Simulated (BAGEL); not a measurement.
**C2H3P (SMILES C1=CP1) at 4 levels**

We compute a comparison of 4 runs (B3LYP/6-31G*, B3LYP/aug-cc-pVDZ, PBE0/aug-cc-pVDZ, RI-MP2/aug-cc-pVDZ) of C2H3P. 

The calculation is run with BAGEL 1.2.2.

## 1. Starting point

C2H3P has 6 atoms, charge 0, and is taken as a singlet. SMILES: `C1=CP1`. The shape is that of a GFN2-xTB optimisation.

Bond lengths: C1–C2 1.305 Å, C1–P3 1.840 Å, C2–P3 1.840 Å, C1–H4 1.067 Å, C2–H5 1.067 Å, P3–H6 1.423 Å. Angles: C1–C2–P3 69.2°, C2–C1–P3 69.2°, C1–P3–C2 41.5°, C1–C2–H5 145.9°, P3–C2–H5 144.8°, C2–C1–H4 145.7°, P3–C1–H4 145.0°, C1–P3–H6 97.8°, C2–P3–H6 97.8°.

## 2. The energy at B3LYP/6-31G(d) (density fitting with qzvpp-jkfit, spherical functions) (run 1)

File calc.json:

```json
{ "bagel": [

{
  "title": "molecule",
  "basis": "6-31gs.json",
  "df_basis": "qzvpp-jkfit",
  "angstrom": true,
  "geometry": [
    { "atom": "C", "xyz": [   -0.603620,   -0.486470,   -0.205780 ] },
    { "atom": "C", "xyz": [    0.359900,    0.263320,   -0.666110 ] },
    { "atom": "P", "xyz": [    0.787230,   -0.401010,    0.995240 ] },
    { "atom": "H", "xyz": [   -1.559280,   -0.915650,   -0.406320 ] },
    { "atom": "H", "xyz": [    0.708250,    0.847980,   -1.487300 ] },
    { "atom": "H", "xyz": [    0.307520,    0.691820,    1.770270 ] }
  ]
},
{ "title": "ks", "xc_func": "b3lyp" },
{ "title": "print", "file": "orbitals.molden", "orbitals": true }

]}
```

The basis set 6-31G* is read from a file made from the Basis Set Exchange's data (not shown).

Command:

```sh
BAGEL_NUM_THREADS=1 BAGEL calc.json > calc.out
```

The log of the run:

```text
* using 1 threads per process

  ===============================================================
  ===============================================================

  *** Geometry ***

  { "atom" : "C", "xyz" : [     -1.140676,     -0.919295,     -0.388868 ] },
  { "atom" : "C", "xyz" : [      0.680112,      0.497603,     -1.258765 ] },
  { "atom" : "P", "xyz" : [      1.487649,     -0.757799,      1.880731 ] },
  { "atom" : "H", "xyz" : [     -2.946612,     -1.730328,     -0.767834 ] },
  { "atom" : "H", "xyz" : [      1.338399,      1.602450,     -2.810590 ] },
  { "atom" : "H", "xyz" : [      0.581129,      1.307350,      3.345325 ] },

  Number of auxiliary basis functions:      332

  Since a DF basis is specified, we compute 2- and 3-index integrals:
    o Being stored without compression. Storage requirement is 0.007 GB

  Number of basis functions:       52
  Number of electrons      :       30

    * METHOD: MOLECULE                             0.08

  *** Kohn-Sham DFT ***

    * Removing 9894 points whose weight is below 1.00e-10
    * Grid points: 79542

  === Nuclear Repulsion ===
    89.4807621469

       - DIIS with orbital gradients will be used.

  === KS iteration (b3lyp / 6-31gs.json) ===
      0       -403.29573973          0.18047628           0.14
      1       -406.95596725          0.14569273           0.12
      2       -407.62878484          0.18507903           0.11
      3       -415.43015388          0.11265661           0.10
      4       -416.27262093          0.10356942           0.10
      5       -419.05121676          0.02665810           0.10
      6       -419.25016831          0.00869059           0.10
      7       -419.26930704          0.00300365           0.10
      8       -419.27164186          0.00062642           0.10
      9       -419.27166230          0.00047916           0.11
     10       -419.27170844          0.00013020           0.10
     11       -419.27171121          0.00005189           0.11
     12       -419.27171170          0.00001122           0.10
     13       -419.27171172          0.00000503           0.10
     14       -419.27171173          0.00000070           0.10
     15       -419.27171173          0.00000011           0.10
     16       -419.27171173          0.00000009           0.11
     17       -419.27171173          0.00000003           0.10
     18       -419.27171173          0.00000001           0.10
    * SCF iteration converged.

    * Permanent dipole moment:
           (    0.377497,    -0.235079,     0.409678) a.u.

    * METHOD: KS                                   2.25

    * METHOD: PRINT                                0.00

  ===============================================================
```

It took 2.5 s on 1 thread of Arm Neoverse V2, shared host; peak memory 0.22 GiB.

## 3. The energy at B3LYP/aug-cc-pVDZ (density fitting with qzvpp-jkfit) (run 2)

File calc.json:

```json
{ "bagel" : [

{
  "title" : "molecule",
  "basis" : "aug-cc-pvdz.json",
  "df_basis" : "qzvpp-jkfit",
  "angstrom" : "true",
  "geometry" : [
    { "atom" : "C", "xyz" : [      -0.603620,      -0.486470,      -0.205780 ] },
    { "atom" : "C", "xyz" : [       0.359900,       0.263320,      -0.666110 ] },
    { "atom" : "P", "xyz" : [       0.787230,      -0.401010,       0.995240 ] },
    { "atom" : "H", "xyz" : [      -1.559280,      -0.915650,      -0.406320 ] },
    { "atom" : "H", "xyz" : [       0.708250,       0.847980,      -1.487300 ] },
    { "atom" : "H", "xyz" : [       0.307520,       0.691820,       1.770270 ] }
  ]
},

{ "title" : "ks", "xc_func" : "b3lyp" },

{ "title" : "print", "file" : "orbitals.molden", "orbitals" : "true" }

]}
```

The basis set aug-cc-pVDZ is read from a file made from the Basis Set Exchange's data (not shown).

Command:

```sh
BAGEL_NUM_THREADS=1 BAGEL calc.json > calc.out
```

The log of the run:

```text
* using 1 threads per process

  ===============================================================
  ===============================================================

  *** Geometry ***

  { "atom" : "C", "xyz" : [     -1.140676,     -0.919295,     -0.388868 ] },
  { "atom" : "C", "xyz" : [      0.680112,      0.497603,     -1.258765 ] },
  { "atom" : "P", "xyz" : [      1.487649,     -0.757799,      1.880731 ] },
  { "atom" : "H", "xyz" : [     -2.946612,     -1.730328,     -0.767834 ] },
  { "atom" : "H", "xyz" : [      1.338399,      1.602450,     -2.810590 ] },
  { "atom" : "H", "xyz" : [      0.581129,      1.307350,      3.345325 ] },

  Number of auxiliary basis functions:      332

  Since a DF basis is specified, we compute 2- and 3-index integrals:
    o Being stored without compression. Storage requirement is 0.027 GB

  Number of basis functions:      100
  Number of electrons      :       30

    * METHOD: MOLECULE                             0.11

  *** Kohn-Sham DFT ***

    * Removing 9894 points whose weight is below 1.00e-10
    * Grid points: 79542

  === Nuclear Repulsion ===
    89.4807621469

       - DIIS with orbital gradients will be used.

  === KS iteration (b3lyp / aug-cc-pvdz.json) ===
      0       -403.48872352          0.08803155           0.26
      1       -400.90630390          0.13439805           0.26
      2       -408.17973196          0.10568731           0.25
      3       -415.06834806          0.07682356           0.26
      4       -416.99580906          0.07427535           0.26
      5       -419.24629608          0.01033624           0.26
      6       -419.29869382          0.00358483           0.26
      7       -419.30308959          0.00176333           0.25
      8       -419.30404479          0.00046810           0.26
      9       -419.30413938          0.00023232           0.26
     10       -419.30415365          0.00014147           0.26
     11       -419.30416078          0.00001224           0.26
     12       -419.30416081          0.00000859           0.26
     13       -419.30416083          0.00000088           0.26
     14       -419.30416083          0.00000050           0.26
     15       -419.30416083          0.00000009           0.26
     16       -419.30416083          0.00000005           0.26
     17       -419.30416083          0.00000003           0.26
     18       -419.30416083          0.00000001           0.26
    * SCF iteration converged.

    * Permanent dipole moment:
           (    0.353713,    -0.213168,     0.395585) a.u.

    * METHOD: KS                                   5.28

    * METHOD: PRINT                                0.02

  ===============================================================
```

Run time: 5.7 s. Hardware: 1 thread of Arm Neoverse V2, shared host; peak memory 0.37 GiB.

## 4. The energy at PBE0/aug-cc-pVDZ (density fitting with qzvpp-jkfit) (run 3)

File dft.json:

```json
{ "bagel": [

{
  "title": "molecule",
  "basis": "aug-cc-pvdz.json",
  "df_basis": "qzvpp-jkfit",
  "angstrom": true,
  "geometry": [
    { "atom": "C", "xyz": [      -0.603620,      -0.486470,      -0.205780 ] },
    { "atom": "C", "xyz": [       0.359900,       0.263320,      -0.666110 ] },
    { "atom": "P", "xyz": [       0.787230,      -0.401010,       0.995240 ] },
    { "atom": "H", "xyz": [      -1.559280,      -0.915650,      -0.406320 ] },
    { "atom": "H", "xyz": [       0.708250,       0.847980,      -1.487300 ] },
    { "atom": "H", "xyz": [       0.307520,       0.691820,       1.770270 ] }
  ]
},

{
  "title": "ks",
  "xc_func": "pbe0"
},

{
  "title": "print",
  "file": "orbitals.molden",
  "orbitals": true
}

]}
```

The basis set aug-cc-pVDZ is read from a file made from the Basis Set Exchange's data (not shown).

Command:

```sh
BAGEL_NUM_THREADS=1 BAGEL dft.json > dft.out
```

The log of the run:

```text
* using 1 threads per process

  ===============================================================
  ===============================================================

  *** Geometry ***

  { "atom" : "C", "xyz" : [     -1.140676,     -0.919295,     -0.388868 ] },
  { "atom" : "C", "xyz" : [      0.680112,      0.497603,     -1.258765 ] },
  { "atom" : "P", "xyz" : [      1.487649,     -0.757799,      1.880731 ] },
  { "atom" : "H", "xyz" : [     -2.946612,     -1.730328,     -0.767834 ] },
  { "atom" : "H", "xyz" : [      1.338399,      1.602450,     -2.810590 ] },
  { "atom" : "H", "xyz" : [      0.581129,      1.307350,      3.345325 ] },

  Number of auxiliary basis functions:      332

  Since a DF basis is specified, we compute 2- and 3-index integrals:
    o Being stored without compression. Storage requirement is 0.027 GB

  Number of basis functions:      100
  Number of electrons      :       30

    * METHOD: MOLECULE                             0.11

  *** Kohn-Sham DFT ***

    * Removing 9894 points whose weight is below 1.00e-10
    * Grid points: 79542

  === Nuclear Repulsion ===
    89.4807621469

       - DIIS with orbital gradients will be used.

  === KS iteration (pbe0 / aug-cc-pvdz.json) ===
      0       -403.26065309          0.08787146           0.25
      1       -400.65387760          0.12662814           0.25
      2       -408.61474133          0.10255157           0.25
      3       -415.43742833          0.07200100           0.25
      4       -417.08159025          0.06816475           0.25
      5       -418.99141875          0.01144778           0.25
      6       -419.05357564          0.00417244           0.25
      7       -419.05913360          0.00227637           0.25
      8       -419.06089541          0.00059866           0.25
      9       -419.06100559          0.00041438           0.25
     10       -419.06106540          0.00016961           0.25
     11       -419.06107552          0.00002430           0.25
     12       -419.06107573          0.00000468           0.25
     13       -419.06107574          0.00000066           0.25
     14       -419.06107574          0.00000015           0.25
     15       -419.06107574          0.00000008           0.25
     16       -419.06107574          0.00000007           0.25
     17       -419.06107574          0.00000004           0.25
     18       -419.06107574          0.00000000           0.25
    * SCF iteration converged.

    * Permanent dipole moment:
           (    0.378718,    -0.234379,     0.413365) a.u.

    * METHOD: KS                                   5.09

    * METHOD: PRINT                                0.02

  ===============================================================
```

It took 5.4 s on 1 thread of Arm Neoverse V2, shared host; peak memory 0.37 GiB.

## 5. The energy at RI-MP2/aug-cc-pVDZ (density fitting with qzvpp-jkfit) (run 4)

File input.json:

```json
{ "bagel" : [

{
  "title" : "molecule",
  "basis" : "aug-cc-pvdz.json",
  "df_basis" : "qzvpp-jkfit",
  "angstrom" : true,
  "geometry" : [
    { "atom" : "C", "xyz" : [      -0.603620,      -0.486470,      -0.205780 ] },
    { "atom" : "C", "xyz" : [       0.359900,       0.263320,      -0.666110 ] },
    { "atom" : "P", "xyz" : [       0.787230,      -0.401010,       0.995240 ] },
    { "atom" : "H", "xyz" : [      -1.559280,      -0.915650,      -0.406320 ] },
    { "atom" : "H", "xyz" : [       0.708250,       0.847980,      -1.487300 ] },
    { "atom" : "H", "xyz" : [       0.307520,       0.691820,       1.770270 ] }
  ]
},

{ "title" : "hf" },

{ "title" : "mp2", "ncore" : 7 }

]}
```

The basis set aug-cc-pVDZ is read from a file made from the Basis Set Exchange's data (not shown).

Command:

```sh
BAGEL_NUM_THREADS=1 BAGEL input.json > input.out
```

The log of the run:

```text
* using 1 threads per process

  ===============================================================
  ===============================================================

  *** Geometry ***

  { "atom" : "C", "xyz" : [     -1.140676,     -0.919295,     -0.388868 ] },
  { "atom" : "C", "xyz" : [      0.680112,      0.497603,     -1.258765 ] },
  { "atom" : "P", "xyz" : [      1.487649,     -0.757799,      1.880731 ] },
  { "atom" : "H", "xyz" : [     -2.946612,     -1.730328,     -0.767834 ] },
  { "atom" : "H", "xyz" : [      1.338399,      1.602450,     -2.810590 ] },
  { "atom" : "H", "xyz" : [      0.581129,      1.307350,      3.345325 ] },

  Number of auxiliary basis functions:      332

  Since a DF basis is specified, we compute 2- and 3-index integrals:
    o Being stored without compression. Storage requirement is 0.027 GB

  Number of basis functions:      100
  Number of electrons      :       30

    * METHOD: MOLECULE                             0.11

  *** RHF ***

  === Nuclear Repulsion ===
    89.4807621469

      * DIIS with orbital gradients will be used.

  === RHF iteration (aug-cc-pvdz.json) ===
      0       -417.97225063          0.01714556           0.04
      1       -418.08611061          0.01157002           0.03
      2       -418.13417117          0.00152783           0.03
      3       -418.13592988          0.00024763           0.03
      4       -418.13598118          0.00007411           0.03
      5       -418.13598729          0.00002621           0.03
      6       -418.13598790          0.00000853           0.04
      7       -418.13598797          0.00000232           0.03
      8       -418.13598798          0.00000063           0.03
      9       -418.13598798          0.00000028           0.04
     10       -418.13598798          0.00000011           0.04
     11       -418.13598798          0.00000004           0.04
     12       -418.13598798          0.00000001           0.04
     13       -418.13598798          0.00000000           0.04
    * SCF iteration converged.

    * Permanent dipole moment:
           (    0.386359,    -0.246833,     0.409229) a.u.

    * METHOD: HF                                   0.59

  *** RHF ***

  === Nuclear Repulsion ===
    89.4807621469

      * DIIS with orbital gradients will be used.

  === RHF iteration (aug-cc-pvdz.json) ===
      0       -418.13598798          0.00000000           0.03
    * SCF iteration converged.

    * Permanent dipole moment:
           (    0.386359,    -0.246833,     0.409229) a.u.

  === DF-MP2 calculation ===

    * freezing 7 orbitals
    * 3-index integral transformation done
    * assembly done

      MP2 correlation energy:   -0.3942036163      0.02

      MP2 total energy:       -418.5301915949

    * METHOD: MP2                                  0.10

  ===============================================================
```

It took 0.99 s on 1 thread of Arm Neoverse V2, shared host; peak memory 0.095 GiB.

## 6. All runs side by side

| run | level | frozen core orbitals | energy (Eh) | dipole moment (D) | HOMO energy (eV) | LUMO energy (eV) | wall time |
| --- | --- | --- | --- | --- | --- | --- | --- |
| 1 | B3LYP/6-31G* (density fitting with qzvpp-jkfit, spherical functions) | – | -419.271712 | 1.54 | -6.44 | -0.11 | 2.5 s |
| 2 | B3LYP/aug-cc-pVDZ (density fitting with qzvpp-jkfit) | – | -419.304161 | 1.45 | -6.63 | -0.80 | 5.7 s |
| 3 | PBE0/aug-cc-pVDZ (density fitting with qzvpp-jkfit) | – | -419.061076 | 1.54 | -6.81 | -0.57 | 5.4 s |
| 4 | RI-MP2/aug-cc-pVDZ (density fitting with qzvpp-jkfit) | 7 | -418.530192 | – | – | – | 0.99 s |

## 7. Results

| quantity | value |
| --- | --- |
| run 4: total energy | -418.53019 Eh |
| run 4: correlation energy (7 core orbitals frozen) | -394.2 mEh |

In words: Over runs 1, 2, 3 the dipole moment (its size) runs from 1.45 D (B3LYP/aug-cc-pVDZ) to 1.54 D (PBE0/aug-cc-pVDZ). Over runs 1, 2, 3 the HOMO–LUMO gap runs from 5.83 eV (B3LYP/aug-cc-pVDZ) to 6.33 eV (B3LYP/6-31G*). Totals of different functionals can't be ranked against each other. All runs together took 15 s, the longest 5.7 s.
